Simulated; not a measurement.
in.yaml

```yaml
crystal:
  periodic: [false, false, false]
  atoms:
    - {symbol: Al, position_ang: [0.022247, -0.037701, 0.000077]}
    - {symbol: H, position_ang: [1.608023, -0.022650, -0.000006]}
    - {symbol: H, position_ang: [-1.445935, 2.450418, -0.005006]}
    - {symbol: H, position_ang: [-0.757606, -1.418546, 0.002950]}
basis:
  gaussian: {orbitals: 6-31G}
hamiltonian: {xc: r2scan}
correlation: {active_space: {window: {electrons: 2, orbitals: 2}}}
```

```sh
$ dft run in.yaml --threads 1 --pin off --events-out ev --progress --plain --max-ram 2393MiB
```

Problem. One thing in this input was set wrong on purpose, beside settings that are merely unusual. What is the gravest fault, and what does the program do?

Solution. Active space on a functional. How the run ends: refused.
```
Error: invalid value for `correlation.active_space`: it starts from restricted Hartree–Fock orbitals; set hamiltonian.xc: hf without magnetization.spin_polarized
```

The calculation behind this (4 atoms in its input) lasted 0.03 s of wall time on one thread of Arm Neoverse V2. The host was shared, and the program was a development build.
